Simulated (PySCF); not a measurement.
Screening by computed properties: pick the candidate that meets the target.

Each SMILES stands for a single optimised conformer of the isolated species, non-relativistic unless stated. Electronic properties by PySCF.

The conformers computed, where there is a choice (atom-mapped SMILES and torsion angles):
- `[CH2:1]=[N:2][C:3]1=[CH:4][C:5](=[O:6])[C:7](=[O:8])[CH:9]=[CH:10]1`: C1–N2–C3–C4 63°
- `[CH2:1]=[CH:2][O:3][C:4](=[CH2:5])[C:6]([CH3:7])([CH3:8])[CH3:9]`: C1–C2–O3–C4 164°, C2–O3–C4–C5 -26°, O3–C4–C6–C7 61°
- `[CH3:1][O:2][C@H:3]([CH3:4])[C:5](=[O:6])[O:7][CH:8]([CH3:9])[CH3:10]`: C1–O2–C3–C4 -171°, O2–C3–C5–O6 8°, C3–C5–O7–C8 -177°, C5–O7–C8–C9 81°
- `[SiH3:1][CH2:2][CH2:3][SiH2:4][c:5]1[cH:6][cH:7][cH:8][cH:9][n:10]1`: Si1–C2–C3–Si4 178°, C2–C3–Si4–C5 -173°, C3–Si4–C5–C6 -179°
- `[CH3:1][C:2]#[C:3][CH2:4][CH2:5][CH2:6][SiH2:7][SiH2:8][C:9]#[N:10]`: C3–C4–C5–C6 65°, C4–C5–C6–Si7 -167°, C5–C6–Si7–Si8 64°, C6–Si7–Si8–C9 42°

Question: Wanted: HOMO energy below -7.24 eV (PBE0/pcSseg-1) and dipole moment above 0.5 D (PBE0/pcSseg-1), at GFN2-xTB geometries. Which candidate meets both?
A. `C=COC(=C)C(C)(C)C` (C8H14O)
B. `FOF` (OF2)
C. `C1C(N=C)=CC(=O)C(=O)C=1` (C7H5NO2)
D. `CO[C@H](C)C(=O)OC(C)C` (C7H14O3)

Answer: D. Computed values:
| species | HOMO energy | dipole moment |
| --- | --- | --- |
| FOF (OF2) | -9.54 eV | 0.23 D |
| CO[C@H](C)C(=O)OC(C)C (C7H14O3) | -7.31 eV | 2.58 D |
| C1C(N=C)=CC(=O)C(=O)C=1 (C7H5NO2) | -7.18 eV | 6.88 D |
| C=COC(=C)C(C)(C)C (C8H14O) | -6.51 eV | 0.78 D |

Question: Wanted: HOMO–LUMO gap between 6.3 eV and 7 eV (PBE0/pcSseg-1) and smallest rotational constant above 0.6 GHz (GFN2-xTB), at GFN2-xTB geometries. Which candidate meets both?
A. `[SiH2](CC[SiH3])c1ccccn1` (C7H13NSi2)
B. `C=COC(=C)C(C)(C)C` (C8H14O)
C. `C=NC1=CC(=O)C(=O)C=C1` (C7H5NO2)
D. `FOF` (OF2)
E. `CC#CCCC[SiH2][SiH2]C#N` (C7H13NSi2)
F. `CO[C@H](C)C(=O)OC(C)C` (C7H14O3)

Answer: B. Computed values:
| species | HOMO–LUMO gap | smallest rotational constant |
| --- | --- | --- |
| C=NC1=CC(=O)C(=O)C=C1 (C7H5NO2) | 3.61 eV | 0.737 GHz |
| [SiH2](CC[SiH3])c1ccccn1 (C7H13NSi2) | 6.22 eV | 0.323 GHz |
| CC#CCCC[SiH2][SiH2]C#N (C7H13NSi2) | 6.38 eV | 0.454 GHz |
| C=COC(=C)C(C)(C)C (C8H14O) | 6.76 eV | 0.912 GHz |
| CO[C@H](C)C(=O)OC(C)C (C7H14O3) | 7.60 eV | 0.665 GHz |
| FOF (OF2) | 7.76 eV | 9.567 GHz |

Cost: 6 timed runs behind this (PBE0/pcSseg-1 NMR shielding; inputs of 3 to 24 atoms) took 1.2 s to 2.7 min of wall time each (median 66 s), on one thread of various Arm Neoverse and Intel Xeon processors (where recorded). Some hosts were shared with other jobs, which can slow a run.
